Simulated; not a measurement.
# ClH4NSi: reaction (reductive elimination), part 2 of 4

Wanted: the energy profile along the reaction (reductive elimination), from relaxed end points and a band of images. Meant to form: N2–H5; to break: Si1–N2, Si1–H5. The start is a guess near the saddle point, from which both ends are pulled out.

RKS PBE0-D4/def2-SVP.

## Step 4: A restrained relaxation towards end B

Springs on the bonds that form and break draw the guess towards this end; the thresholds are loose.

Contents of input.yaml:

```yaml
crystal:
  periodic: [false, false, false]
  atoms:
    - { symbol: Si, position_ang: [0.0, 0.0, 0.0] }
    - { symbol: "N", position_ang: [1.1383, 0.0, 1.6687] }
    - { symbol: H, position_ang: [0.2613, -0.2713, 2.1987] }
    - { symbol: H, position_ang: [2.0153, 0.2713, 2.1987] }
    - { symbol: H, position_ang: [1.6341, 0.0, 0.2923] }
    - { symbol: H, position_ang: [-0.6877, 1.1914, -0.4862] }
    - { symbol: Cl, position_ang: [-1.0032, -1.7381, -0.7093] }
basis:
  gaussian: { orbitals: def2-SVP }
hamiltonian:
  xc: pbe0
  dispersion: d4
relax:
  f_tol: 0.15
  max_steps: 25
  restrain:
    - { distance: [1, 4], at: 1.06, k: 30.0 }
    - { distance: [0, 1], at: 3.02, k: 30.0 }
    - { distance: [0, 4], at: 2.66, k: 30.0 }
output:
  orbitals: {}
```

The run is started by

```
> dft run input.yaml --threads 1 --pin off --max-ram 2048MiB --backend cpu --events-out ev --progress --plain --runs-dir out
```

What it wrote:

```text
Warning: RAYON_NUM_THREADS=1 ignored (pool sized by the plan → 1); use --threads N
The last accepted step is kept in <dir> (removed where the run ends without a failure and the disk answers)
Engine: dft, aarch64-unknown-linux-gnu
Functional definition: PBE0
  parameter a = 0.25
  parameter kappa = 0.804
  parameter beta = 0.06672455060314922
  exchange = (1 - a)*pbe_x(kappa = kappa, mu = beta*pi^2/3) + a*exact_x
  correlation = pbe_c(beta = beta)
726 factors; integrals over basis functions are off by at most 5.2e-4 eV
mean field evaluation 1: about -21928.8402 eV, gradient 5.3e1 eV
mean field evaluation 2: about -21883.0281 eV, gradient 1.2e2 eV
mean field evaluation 4: about -21934.9499 eV, gradient 7.3e0 eV
mean field evaluation 8: about -21935.1278 eV, gradient 3.2e-1 eV
mean field evaluation 16: about -21935.1282 eV, gradient 3.9e-5 eV
mean field -21935.12823733 eV, -806.1010945581 hartree, gradient 3.9e-5 eV, S^2 0.000000; 0 other end points of the search recorded, 0 dependent functions left out
the calculation of the forces begins
reference -21935.12825896 eV, -806.1010953529 hartree; 21, 21 occupied and 49, 49 virtual orbitals, 726 factors
relax step   1: F+E_penalty+E_count = -21935.23134102 eV  Δ(F+E_penalty+E_count) = +0.000e0 eV  max|allowed force component| = 5.465e0 eV/Å  E_restraint = 32.43556656 eV  max|allowed force component, restraints' pulls added| = 4.097e1 eV/Å  Δτ_max = 0.0000 Å  (28 SCF iters, accepted)
  distance N 1 - H 4 = 1.4630 Å
  distance Si 0 - N 1 = 2.0200 Å
  distance Si 0 - H 4 = 1.6600 Å
these checks for a lower state are left out or cut short: starts, cluster_reference, orbital_swaps, neighbouring_geometries, increment
726 factors; integrals over basis functions are off by at most 4.9e-4 eV
mean field -21933.71393499 eV, -806.0491199054 hartree, gradient 8.5e-6 eV, S^2 0.000000; 0 other end points of the search recorded, 0 dependent functions left out
the calculation of the forces begins
reference -21933.71395722 eV, -806.0491207224 hartree; 21, 21 occupied and 49, 49 virtual orbitals, 726 factors
relax step   2: F+E_penalty+E_count = -21933.82651999 eV  Δ(F+E_penalty+E_count) = +1.405e0 eV  max|allowed force component| = 6.877e0 eV/Å  E_restraint = 18.37030070 eV  max|allowed force component, restraints' pulls added| = 2.723e1 eV/Å  Δτ_max = 0.1949 Å  (40 SCF iters, accepted)
  distance N 1 - H 4 = 1.4413 Å
  distance Si 0 - N 1 = 2.2663 Å
  distance Si 0 - H 4 = 1.9450 Å
these checks for a lower state are left out or cut short: starts, cluster_reference, orbital_swaps, neighbouring_geometries, increment
726 factors; integrals over basis functions are off by at most 4.5e-4 eV
mean field evaluation 32: about -21933.0216 eV, gradient 6.9e-2 eV
mean field -21933.02163511 eV, -806.0236783541 hartree, gradient 1.4e-5 eV, S^2 0.000000; 0 other end points of the search recorded, 0 dependent functions left out
the calculation of the forces begins
reference -21933.02165908 eV, -806.0236792352 hartree; 21, 21 occupied and 49, 49 virtual orbitals, 726 factors
relax step   3: F+E_penalty+E_count = -21933.13269918 eV  Δ(F+E_penalty+E_count) = +6.938e-1 eV  max|allowed force component| = 6.984e0 eV/Å  E_restraint = 8.17953173 eV  max|allowed force component, restraints' pulls added| = 1.792e1 eV/Å  Δτ_max = 0.1948 Å  (51 SCF iters, accepted)
  distance N 1 - H 4 = 1.3476 Å
  distance Si 0 - N 1 = 2.5182 Å
  distance Si 0 - H 4 = 2.2009 Å
these checks for a lower state are left out or cut short: starts, cluster_reference, orbital_swaps, neighbouring_geometries, increment
726 factors; integrals over basis functions are off by at most 6.9e-4 eV
mean field -21934.23202632 eV, -806.0681594107 hartree, gradient 1.8e-5 eV, S^2 0.000000; 0 other end points of the search recorded, 0 dependent functions left out
the calculation of the forces begins
reference -21934.23205083 eV, -806.0681603115 hartree; 21, 21 occupied and 49, 49 virtual orbitals, 726 factors
relax step   4: F+E_penalty+E_count = -21934.33606420 eV  Δ(F+E_penalty+E_count) = -1.203e0 eV  max|allowed force component| = 6.723e0 eV/Å  E_restraint = 1.67183742 eV  max|allowed force component, restraints' pulls added| = 9.096e0 eV/Å  Δτ_max = 0.1948 Å  (32 SCF iters, accepted)
  distance N 1 - H 4 = 1.1516 Å
  distance Si 0 - N 1 = 2.7750 Å
  distance Si 0 - H 4 = 2.4526 Å
these checks for a lower state are left out or cut short: starts, cluster_reference, orbital_swaps, neighbouring_geometries, increment
726 factors; integrals over basis functions are off by at most 7.9e-4 eV
mean field -21936.30308285 eV, -806.1442693347 hartree, gradient 6.1e-5 eV, S^2 0.000000; 0 other end points of the search recorded, 0 dependent functions left out
the calculation of the forces begins
reference -21936.30310713 eV, -806.1442702269 hartree; 21, 21 occupied and 49, 49 virtual orbitals, 726 factors
relax step   5: F+E_penalty+E_count = -21936.40273935 eV  Δ(F+E_penalty+E_count) = -2.067e0 eV  max|allowed force component| = 4.444e0 eV/Å  E_restraint = 0.07411779 eV  max|allowed force component, restraints' pulls added| = 3.186e0 eV/Å  Δτ_max = 0.1989 Å  (30 SCF iters, accepted)
  distance N 1 - H 4 = 1.0357 Å
  distance Si 0 - N 1 = 2.9614 Å
  distance Si 0 - H 4 = 2.6297 Å
these checks for a lower state are left out or cut short: starts, cluster_reference, orbital_swaps, neighbouring_geometries, increment
726 factors; integrals over basis functions are off by at most 7.6e-4 eV
mean field -21937.25476349 eV, -806.1792429530 hartree, gradient 1.9e-5 eV, S^2 0.000000; 0 other end points of the search recorded, 0 dependent functions left out
the calculation of the forces begins
reference -21937.25478760 eV, -806.1792438388 hartree; 21, 21 occupied and 49, 49 virtual orbitals, 726 factors
relax step   6: F+E_penalty+E_count = -21937.35310516 eV  Δ(F+E_penalty+E_count) = -9.504e-1 eV  max|allowed force component| = 1.790e0 eV/Å  E_restraint = 0.02017030 eV  max|allowed force component, restraints' pulls added| = 2.140e0 eV/Å  Δτ_max = 0.1946 Å  (29 SCF iters, accepted)
  distance N 1 - H 4 = 1.0415 Å
  distance Si 0 - N 1 = 3.0517 Å
  distance Si 0 - H 4 = 2.6608 Å
these checks for a lower state are left out or cut short: starts, cluster_reference, orbital_swaps, neighbouring_geometries, increment
727 factors; integrals over basis functions are off by at most 7.6e-4 eV
mean field evaluation 64: about -21937.7472 eV, gradient 1.1e-5 eV
mean field -21937.74718471 eV, -806.1973390990 hartree, gradient 1.1e-5 eV, S^2 0.000000; 0 other end points of the search recorded, 0 dependent functions left out
the calculation of the forces begins
reference -21937.74720832 eV, -806.1973399668 hartree; 21, 21 occupied and 49, 49 virtual orbitals, 727 factors
relax step   7: F+E_penalty+E_count = -21937.84722381 eV  Δ(F+E_penalty+E_count) = -4.941e-1 eV  max|allowed force component| = 2.070e0 eV/Å  E_restraint = 0.05040932 eV  max|allowed force component, restraints' pulls added| = 2.613e0 eV/Å  Δτ_max = 0.1964 Å  (29 SCF iters, accepted)
  distance N 1 - H 4 = 1.0571 Å
  distance Si 0 - N 1 = 3.0598 Å
  distance Si 0 - H 4 = 2.7020 Å
these checks for a lower state are left out or cut short: starts, cluster_reference, orbital_swaps, neighbouring_geometries, increment
727 factors; integrals over basis functions are off by at most 7.8e-4 eV
mean field -21937.93731707 eV, -806.2043263345 hartree, gradient 1.9e-5 eV, S^2 0.000000; 0 other end points of the search recorded, 0 dependent functions left out
the calculation of the forces begins
reference -21937.93734049 eV, -806.2043271950 hartree; 21, 21 occupied and 49, 49 virtual orbitals, 727 factors
relax step   8: F+E_penalty+E_count = -21938.03873969 eV  Δ(F+E_penalty+E_count) = -1.915e-1 eV  max|allowed force component| = 1.500e0 eV/Å  E_restraint = 0.02447834 eV  max|allowed force component, restraints' pulls added| = 1.701e0 eV/Å  Δτ_max = 0.1997 Å  (27 SCF iters, accepted)
  distance N 1 - H 4 = 1.0431 Å
  distance Si 0 - N 1 = 3.0367 Å
  distance Si 0 - H 4 = 2.6927 Å
these checks for a lower state are left out or cut short: starts, cluster_reference, orbital_swaps, neighbouring_geometries, increment
727 factors; integrals over basis functions are off by at most 6.9e-4 eV
mean field -21938.12355913 eV, -806.2111706037 hartree, gradient 2.1e-5 eV, S^2 0.000000; 0 other end points of the search recorded, 0 dependent functions left out
the calculation of the forces begins
reference -21938.12358214 eV, -806.2111714492 hartree; 21, 21 occupied and 49, 49 virtual orbitals, 727 factors
relax step   9: F+E_penalty+E_count = -21938.22764687 eV  Δ(F+E_penalty+E_count) = -1.889e-1 eV  max|allowed force component| = 1.090e0 eV/Å  E_restraint = 0.02852585 eV  max|allowed force component, restraints' pulls added| = 1.154e0 eV/Å  Δτ_max = 0.1801 Å  (29 SCF iters, accepted)
  distance N 1 - H 4 = 1.0330 Å
  distance Si 0 - N 1 = 3.0191 Å
  distance Si 0 - H 4 = 2.6942 Å
these checks for a lower state are left out or cut short: starts, cluster_reference, orbital_swaps, neighbouring_geometries, increment
727 factors; integrals over basis functions are off by at most 6.8e-4 eV
mean field -21938.26248412 eV, -806.2162760030 hartree, gradient 2.2e-5 eV, S^2 0.000000; 0 other end points of the search recorded, 0 dependent functions left out
the calculation of the forces begins
reference -21938.26250736 eV, -806.2162768570 hartree; 21, 21 occupied and 49, 49 virtual orbitals, 727 factors
relax step  10: F+E_penalty+E_count = -21938.36637489 eV  Δ(F+E_penalty+E_count) = -1.387e-1 eV  max|allowed force component| = 1.201e0 eV/Å  E_restraint = 0.03009197 eV  max|allowed force component, restraints' pulls added| = 9.749e-1 eV/Å  Δτ_max = 0.2000 Å  (28 SCF iters, accepted)
  distance N 1 - H 4 = 1.0317 Å
  distance Si 0 - N 1 = 2.9933 Å
  distance Si 0 - H 4 = 2.6821 Å
these checks for a lower state are left out or cut short: starts, cluster_reference, orbital_swaps, neighbouring_geometries, increment
727 factors; integrals over basis functions are off by at most 6.7e-4 eV
mean field -21938.36606511 eV, -806.2200825343 hartree, gradient 1.1e-5 eV, S^2 0.000000; 0 other end points of the search recorded, 0 dependent functions left out
the calculation of the forces begins
reference -21938.36608879 eV, -806.2200834043 hartree; 21, 21 occupied and 49, 49 virtual orbitals, 727 factors
relax step  11: F+E_penalty+E_count = -21938.47002555 eV  Δ(F+E_penalty+E_count) = -1.037e-1 eV  max|allowed force component| = 1.640e0 eV/Å  E_restraint = 0.02889760 eV  max|allowed force component, restraints' pulls added| = 1.929e-1 eV/Å  Δτ_max = 0.1995 Å  (28 SCF iters, accepted)
  distance N 1 - H 4 = 1.0357 Å
  distance Si 0 - N 1 = 2.9868 Å
  distance Si 0 - H 4 = 2.6753 Å
these checks for a lower state are left out or cut short: starts, cluster_reference, orbital_swaps, neighbouring_geometries, increment
727 factors; integrals over basis functions are off by at most 7.1e-4 eV
mean field evaluation 96: about -21938.3778 eV, gradient 3.7e-4 eV
mean field -21938.37778561 eV, -806.2205132546 hartree, gradient 2.5e-5 eV, S^2 0.000000; 0 other end points of the search recorded, 0 dependent functions left out
the calculation of the forces begins
reference -21938.37780963 eV, -806.2205141375 hartree; 21, 21 occupied and 49, 49 virtual orbitals, 727 factors
relax step  12: F+E_penalty+E_count = -21938.48092445 eV  Δ(F+E_penalty+E_count) = -1.090e-2 eV  max|allowed force component| = 1.360e0 eV/Å  E_restraint = 0.02719057 eV  max|allowed force component, restraints' pulls added| = 1.157e-1 eV/Å  Δτ_max = 0.1780 Å  (27 SCF iters, accepted)
  distance N 1 - H 4 = 1.0365 Å
  distance Si 0 - N 1 = 2.9883 Å
  distance Si 0 - H 4 = 2.6760 Å
727 factors; integrals over basis functions are off by at most 7.1e-4 eV
mean field -21938.37778561 eV, -806.2205132546 hartree, gradient 2.5e-5 eV, S^2 0.000000; 1 other end points of the search recorded, 0 dependent functions left out
the calculation of the forces begins
reference -21938.37780963 eV, -806.2205141375 hartree; 21, 21 occupied and 49, 49 virtual orbitals, 727 factors
Total energy: -21938.48094848 eV, -806.2243044200 hartree
Atom 0 at    -0.072800     0.249272    -0.960482 Å, force     0.133606     0.149029     0.392186 eV/Å
Atom 1 at     1.253455     0.061786     1.710867 Å, force    -0.173219    -0.306760    -1.359905 eV/Å
Atom 2 at     0.812531    -0.564496     2.379755 Å, force     0.089520     0.000156    -0.014317 eV/Å
Atom 3 at     1.991622     0.604151     2.151843 Å, force    -0.046563    -0.040088    -0.019914 eV/Å
Atom 4 at     1.658145    -0.498408     0.938431 Å, force    -0.008867     0.223728     0.929258 eV/Å
Atom 5 at    -1.194064     1.164203    -0.454002 Å, force    -0.004792    -0.022446     0.013003 eV/Å
Atom 6 at    -1.090789    -1.563208    -0.603513 Å, force     0.010315    -0.003619     0.059689 eV/Å
Dipole moment:     0.420259     0.083226     0.390223 e Å
```

It took 24 s on 1 thread of Arm Neoverse V2, shared host; peak memory 0.14 GiB.

Step by step:

```csv
step,energy from step 1 (eV),largest force component (eV/Å)
1,0.0000,5.4648
2,1.4048,6.8769
3,2.0986,6.9837
4,0.8953,6.7228
5,-1.1714,4.4444
6,-2.1218,1.7899
7,-2.6159,2.0705
8,-2.8074,1.5002
9,-2.9963,1.0903
10,-3.1350,1.2014
11,-3.2387,1.6404
12,-3.2496,1.3599
```

Step 1 is the start. Energies and forces in the table leave out the springs, which the log lists apart; the run stops on the force with the springs' pull added.

After: Bond lengths: N2–H3 1.017 Å, N2–H4 1.017 Å, N2–H5 1.036 Å, Si1–H6 1.533 Å, Si1–Cl7 2.109 Å. Angles: H3–N2–H4 111.0°, H3–N2–H5 109.1°, H4–N2–H5 109.2°, H6–Si1–Cl7 96.0°.

Pairs that crossed the distance rule for bonds on the way: came closer N2–H5; moved apart Si1–N2, Si1–H5.

[end of part 2 of 4]
